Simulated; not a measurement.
Results of PBE (PAW) for hcp Re.

Settings: plane-wave cutoff 520 eV, 30×30×14 k mesh (along the axes of the cell as run), Fermi–Dirac smearing of 0.055 eV (set automatically), no spin polarisation, scalar-relativistic PAW data made under PBE.

Computed at the level's own relaxed cell.

Hill averages of the elastic tensor: K = 364.4 GPa, G = 176.0 GPa. Volume 14.949 Å³/atom, mean atomic mass 186.207 u.

### Question
Work out the density, the sound velocities of a polycrystal and the elastic Debye temperature, and Pugh's ratio at this level.

### Answer
ρ = 1.66054 × 186.207/14.949 = 20.684 g/cm³. v_l = √[(K + 4G/3)/ρ] = 5.382 km/s and v_t = √(G/ρ) = 2.917 km/s. The mean follows from 3/v_m³ = 1/v_l³ + 2/v_t³: v_m = 3.255 km/s. Θ_D = (ħ/k_B) v_m (6π²/V)^(1/3) = 76.38 K Å s/km × 3.255 × 1.5823 Å⁻¹ = 393 K, counting all atoms of the cell. K/G = 2.07, to be set beside Pugh's rough bound of 1.75 between brittle and ductile metals.

The program is a code for electronic structure.
